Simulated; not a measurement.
Reactions of C$_{2}$H$_{2}$FNS, SMILES `FC1(S)C=N1`.

Isolated molecules relaxed with PBE0-D4/def2-TZVP; ΔE leaves out vibrations. CCSD(T)/CBS adds triple-zeta CCSD(T) − MP2 to the extrapolated MP2 energy (def2 sets, frozen cores). This one scheme is used for every species, atoms too. No spin–orbit coupling; open shells (•) take unrestricted orbitals. Spin–orbit coupling would lower the free atoms: a little for C, F, S. Each species was taken in one conformer, which may not be the lowest.

Question: Order these by ΔE at CCSD(T)/CBS, lowest first. (Best estimate.)
A. `FC1(S)C=N1` + H₂ → `SC1C=N1` + H–F
B. `FC1(S)C=N1` → `FC1=NCS1`
C. `FC1(S)C=N1` → `NC1=C(F)S1`
D. `FC1(S)C=N1` + CH₄ → `CC1(S)C=N1` + H–F
E. `FC1(S)C=N1` → 2 C• + F• + 2 H• + N• + S•
F. `FC1(S)C=N1` + H₂ → `FC1C=N1` + H₂S
G. `FC1(S)C=N1` + NH₃ → `NC1(F)C=N1` + H₂S

Answer: B (-1.11 eV), A (-0.92 eV), F (-0.72 eV), D (-0.37 eV), G (-0.07 eV), C (+0.84 eV), E (+27.62 eV).

Largest T1 diagnostic: 0.021, for `NC1=C(F)S1`.

Wall times of runs on species here: PBE0-D4/def2-TZVP vibrational analysis (11 runs), 0.15 s to 2 min each. They ran on 2 threads of various AMD EPYC and Arm Neoverse processors (where recorded). Some shared hosts; development build.
